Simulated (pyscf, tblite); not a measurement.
**Routes from H₂N–SiH₂–F (SMILES N[SiH2]F) + H• (SMILES [H])**

Candidate steps break at most two bonds and form at most two. Each was searched with GFN2-xTB (tblite) first. Optimised with ωB97X-D3(BJ)/def2-SVP in PySCF. Energies: ωB97M-D3(BJ)/def2-TZVP, kJ/mol, from the separated reactants, doublet surface; ΔG‡ with ideal gas, 1 atm, RRHO with modes under 100 cm⁻¹ raised to 100, one conformer, R ln 2 for chiral ones without a mode under 150 cm⁻¹.

| products | type | ΔE‡ | ΔE | ΔG‡ 298 K | ΔG‡ 900 K | ν‡ (cm⁻¹) |
|---|---|---|---|---|---|---|
| H₂N–SiH•–F + H₂ | hydrogen abstraction | 26.0 | -28.2 | 42.4 | 91.6 | 1117i |
| •HN–SiH₂–F + H₂ | hydrogen abstraction | 76.6 | +45.8 | 96.0 | 156.3 | 1129i |
| F–SiH₂• + NH₃ | substitution at N | 88.7 | +16.8 | 119.7 | 182.1 | 1896i |
| H₂N–SiH₂• + HF | atom transfer | 156.3 | +89.7 | 186.1 | 243.3 | 698i |

Row 3: On the product side the descent ends in a complex, 28.9 kJ/mol under the separated species and 107.8 kJ/mol under the saddle at ωB97X-D3(BJ)/def2-TZVP. 

Candidates for which no direct saddle was found, with how the search ended (this doesn't prove that none exists):
- HN=SiH₂ + F + H₂: saddle search did not converge
- H₂N–SiH: + F + H₂: saddle search did not converge
- NH + F–SiH₂• + H₂: products over 85 kcal/mol up at GFN2-xTB; not searched further

Plain bond fissions and candidates not yet searched are not listed, and one of them may be faster. Each barrier is that of the saddle found; lower ones may exist.
